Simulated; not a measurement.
A made-up structure of C3H6N (charge +1), singlet:

```csv
atom,x (Å),y (Å),z (Å)
C1,-1.2551,1.3003,-0.9459
C2,0.5110,-0.3994,-0.3222
N3,-0.3588,0.4390,-0.6367
C4,0.7726,-0.8854,1.0447
H5,-1.0172,2.3613,-0.9540
H6,-2.2596,0.9771,-1.2083
H7,1.1167,-0.8011,-1.0938
H8,0.6227,-1.9647,1.0583
H9,0.0854,-0.3946,1.7289
H10,1.8047,-0.6473,1.3005
```

It is relaxed with PBE-D4/def2-SVP and then PBE0-D4/def2-TZVP. Atoms count as bonded within 1.22 times the sum of their covalent radii (H–H: 0.88 Å). The end point is not checked to be a true minimum.

(1) Does its bonding change? (Judge from chemistry; the calculation decides.)

Answers

(1) By the calculation: No: no bond forms or breaks.

Where it ends: The first stage lowers the energy by 0.15 eV in 6 steps. It ends as C₃H₆N ([CH2][N][CH][CH3]), total charge +1:
```
atom    x (Å)    y (Å)    z (Å)
  C1  -1.2368   1.2833  -0.9416
  C2   0.5016  -0.3901  -0.3286
  N3  -0.3699   0.4491  -0.6375
  C4   0.7465  -0.8625   1.0472
  H5  -0.9882   2.3444  -0.9479
  H6  -2.2406   0.9496  -1.2037
  H7   1.1031  -0.7792  -1.1536
  H8   0.6325  -1.9515   1.0628
  H9   0.0822  -0.4004   1.7737
 H10   1.7920  -0.6576   1.3006
```

Labels in which every atom is bracketed show which atoms are joined, not bond orders.

For scale, one of the runs: PBE0-D4/def2-TZVP relaxation, 160 basis functions, launched by `dft run in.yaml --threads 2 --pin off --events-out ev --progress --plain --max-ram 4352MiB`. The run took about 36 s on 2 CPU threads of an Arm Neoverse V1 (shared host).
